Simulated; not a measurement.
Input file:

```yaml
crystal:
  periodic: [false, false, false]
  atoms:
    - {symbol: Al, position_ang: [0.000000, 0.000000, 0.000000]}
    - {symbol: Be, position_ang: [0.000000, 0.000000, 2.412500]}
basis:
  gaussian: {orbitals: pcseg-2}
total_charge: -1
magnetization: {spin_polarized: false, initial_magnetization: 2}
correlation: {method: mp2, electrons: all}
output: {forces: true}
```

```sh
$ dft run in.yaml --threads 1 --pin off --events-out ev --progress --plain --max-ram 2393MiB
```

Output:

```
379 factors; integrals over basis functions are off by at most 5.4e-4 eV
mean field evaluation 1: about -6977.5405 eV, gradient 7.0e0 eV
mean field evaluation 2: about -6977.6092 eV, gradient 7.0e0 eV
mean field evaluation 4: about -6978.3536 eV, gradient 1.1e0 eV
mean field evaluation 8: about -6978.3887 eV, gradient 1.5e-1 eV
mean field evaluation 16: about -6978.3905 eV, gradient 2.2e-6 eV
mean field evaluation 32: about -6977.1001 eV, gradient 8.4e0 eV
mean field evaluation 64: about -6978.5228 eV, gradient 1.2e-1 eV
mean field evaluation 96: about -6978.5171 eV, gradient 4.3e-1 eV
mean field -6978.52301414 eV, -256.4559905569 hartree, gradient 6.7e-6 eV, S^2 2.000000; 11 other end points of the search recorded, 0 dependent functions left out
mean field evaluation 128: about -6978.7600 eV, gradient 1.1e0 eV
unrestricted determinant -6978.83650597 eV, -256.4675111693 hartree, S^2 2.7178
reference -6978.52301414 eV, -256.4559905569 hartree; 10, 8 occupied and 39, 41 virtual orbitals, 379 factors
second order -3.91740599 eV of doubles, -0.03973431 eV of singles
the calculation of the forces begins
Total energy: -6982.48015444 eV, -256.6014127808 hartree
Atom 0 at     0.000000     0.000000     0.000000 Å, force    -0.000000    -0.000000    -0.216141 eV/Å
Atom 1 at     0.000000     0.000000     2.412500 Å, force     0.000000     0.000000     0.216141 eV/Å
Dipole moment:     0.000000     0.000000    -0.669404 e Å
```

Forces (eV/Å):
```
Al   0.000  0.000 -0.216
Be   0.000  0.000  0.216
```

Ran on 1 thread of Arm Neoverse V2, shared host: 0.99 s wall, 0.24 GiB peak host memory.
